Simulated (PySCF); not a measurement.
Gas-phase reaction: C4H6 (butadiene) + 2 H2O = CH3COOH + C2H6

Energies from PySCF, thermal terms from the rigid-rotor harmonic-oscillator model, ideal gas at 1 bar. 'Table' is the NASA 1993 thermochemical table (part measured, part estimated). † marks an energy on the PBE0/def2-TZVP geometry and frequencies; other levels use their own. CCSD(T) freezes the core. All species are closed-shell singlets. For this reaction the table lies outside the span of B3LYP, CCSD(T), M06-2X, MP2, PBE0, r2SCAN, ωB97M-V, ωB97X-V in their largest bases here; which side is off was not settled. CCSD(T) isn't extrapolated to the basis-set limit; its ΔH°(298 K) is -205.0 kJ in def2-SVP and -151.4 kJ in def2-TZVPP. The harmonic model lacks anharmonicity and excited electronic states, which grow with temperature; levels with a mode under 35 cm⁻¹ are left out. Internal rotation in C4H6 (butadiene), CH3COOH, C2H6 is treated as a harmonic vibration of one conformer, which makes the entropy rough.

log10 K (1 bar standard state):

```tsv
T (K)	table	BLYP/def2-TZVP†	CCSD(T)/def2-TZVPP†	M06-2X/def2-TZVP†	PBE/def2-SVP
800	1.3	2.8	2.4	4.1	8.4
1600	-3.5	-2.4	-2.6	-1.7	0.5
1800	-4.1	-2.9	-3.1	-2.4	-0.4
2000	-4.5	-3.3	-3.5	-2.8	-1.1
2500	-5.2	-4.1	-4.2	-3.7	-2.2
```
Ten kJ in ΔG° is worth 0.65 decades in K at 800 K and 0.21 at 2500 K.
